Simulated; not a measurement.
The input, for the program:

```yaml
crystal:
  periodic: [false, false, false]
  atoms:
    - {symbol: Al, position_ang: [-0.000005, -0.119480, 2.946938]}
    - {symbol: Al, position_ang: [-0.000014, 0.077838, 0.382282]}
    - {symbol: N, position_ang: [-0.000007, -0.302525, -1.274166]}
    - {symbol: H, position_ang: [0.000027, 0.344168, -2.055055]}
basis:
  gaussian: {orbitals: cc-pVDZ}
total_charge: 1
magnetization: {spin_polarized: false, initial_magnetization: 1}
correlation: {method: dmrg, electrons: valence}
output: {forces: true}
```

```sh
$ dft run in.yaml --threads 1 --pin off --events-out ev --progress --plain --max-ram 2393MiB
```

**Question.** One thing in this input was set wrong on purpose, beside settings that are merely unusual. What is the gravest fault, and what does the program do?

**Answer.** A method name that the input doesn't accept. How the run ends: refused.
```
Error: YAML parse error: error: line 12 column 23: unknown variant `dmrg`, expected one of mp2, rpa, ccsd, ccsd_t, bccd, bccd_t, ccsdt, ccsdt_q, ccsdt_q_b, ccsdtq, fci, sc_nevpt2, fic_nevpt4_sd, fic_mrcisd_q, fic_mrcisd_q_relaxed
  --> <input>:12:23
   |
10 | total_charge: 1
11 | magnetization: {spin_polarized: false, initial_magnetization: 1}
12 | correlation: {method: dmrg, electrons: valence}
   |                       ^ unknown variant `dmrg`, expected one of mp2, rpa, ccsd, ccsd_t, bccd, bccd_t, ccsdt, ccsdt_q, ccsdt_q_b, ccsdtq, fci, sc_nevpt2, fic_nevpt4_sd, fic_mrcisd_q, fic_mrcisd_q_relaxed
13 | output: {forces: true}
   |
```

Time and hardware: the CCSD(T)/cc-pVDZ run behind this (4 atoms in its input) lasted 0.03 s of wall time on one thread of Arm Neoverse V2. The host was shared, and the program was a development build.
